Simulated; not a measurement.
**Rock-salt AgCl: smallest direct gap on the k points sampled by level of theory**

No measured value is used here.

```csv
level (code),value (eV),cell (Å³/atom)
LDA+SOC,2.82,21.37
PBEsol+SOC,2.92,21.37
PBE-D3(BJ),3.18,20.92
r²SCAN+SOC,3.62,21.37
B3LYP (VWN-RPA form),4.91,21.37
r²SCAN0,(withheld),21.37
Hartree–Fock,(withheld),21.37
```

### Question
Fill in the missing entries.

### Answer

- r²SCAN0, value (eV): 5.74
- Hartree–Fock, value (eV): 12.38

Computed values are for a static lattice. Levels without +SOC have no spin–orbit coupling; where heavier elements are present it shifts gaps, mostly down, and can invert bands.  Values are at the measured cell; PBE-D3(BJ) at the level's own relaxed cell. Cutoffs and k meshes differ between the levels. The program's density-functional and Hartree–Fock values are scalar-relativistic unless marked +SOC, with PAW data made under PBE.
